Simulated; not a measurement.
# How far each method lies from RCCSDT(Q) for SiGeH2 (H-bridged), singlet

Geometry: a point of a stretch scan, not a stationary point.

```xyz
4

Si    0.0000    0.0759    1.5200
Ge    0.0000   -0.0051   -0.6451
H     0.0000   -0.4396    3.4679
H     0.0000   -1.3048    0.6724
```

Basis cc-pVDZ. Only valence electrons are correlated (noble-gas cores and the filled d shells of p-block atoms frozen), which leaves 10 electrons in 36 orbitals. R marks a restricted (for open shells ROHF) determinant, U an unrestricted one. Active spaces: pair = (2e, 2o) about the gap; valence = (10e, 10o) chosen from the atoms' valence shells. No spin–orbit coupling is included, and no scalar relativity.

Full CI isn't at hand for all of this; RCCSDT(Q) serves as the reference, and is uncertain by about the last step of the cluster series. The frozen core follows each run's orbitals, which can shift R against U totals by a few meV for light atoms and by up to 0.1 eV past Ca.

```
UHF ⟨S²⟩                            : 0.666
⟨S²⟩ of the determinant under UCCSD : 0.498
T1 diagnostic (RCCSD)               : 0.0231
largest doubles amplitude (RCCSD)   : 0.142
```

| level | E − E(RCCSDT(Q)) (meV) | share of correlation (%) | wall time |
| --- | --- | --- | --- |
| RHF | 6548 | 0.00 | – |
| RMP2 | 1335 | 79.61 | – |
| CISD | 1064 | 83.75 | 1.2 s |
| RCCSD | 425 | 93.51 | – |
| RCCSD(T) | 73 | 98.88 | 2.2 s |
| BCCD(T) | 71 | 98.91 | 1.3 s |
| RCCSDT | 33 | 99.49 | – |
| CASSCF (pair space) | 5794 | 11.52 | – |
| NEVPT2 (pair space) | 1219 | 81.38 | 3.9 s |
| MRCISD (pair space) | 836 | 87.23 | – |
| MRCISD+Q (pair space) | 124 | 98.10 | 4.3 s |
| CASSCF (valence space) | 3370 | 48.54 | – |
| NEVPT2 (valence space) | 787 | 87.97 | 9.5 s |
| MRCISD (valence space) | 240 | 96.33 | – |
| MRCISD+Q (valence space) | 2 | 99.97 | 13 s |

The correlation energy at RCCSDT(Q), counted from RHF, is -6.548 eV. That run took 6 s on 1 thread of Arm Neoverse V1, shared host.

Run but not shown, since their state or frozen core can't be matched to the reference's or they repeat it: UHF, UMP2, UCCSD, UCCSD(T), UCCSDT, UCCSDT(Q).

Times hold each run's SCF and search for its determinant on a shared host, so for small cases they say little of a method's own cost; they ran on 1 thread of Arm Neoverse V1.

Natural occupations of CASSCF (valence space) about the gap: 1.987 1.954 1.939 1.906 1.886 0.127 0.099 0.048 0.032 0.022; effectively unpaired electrons, Σ n²(2−n)², 0.21.
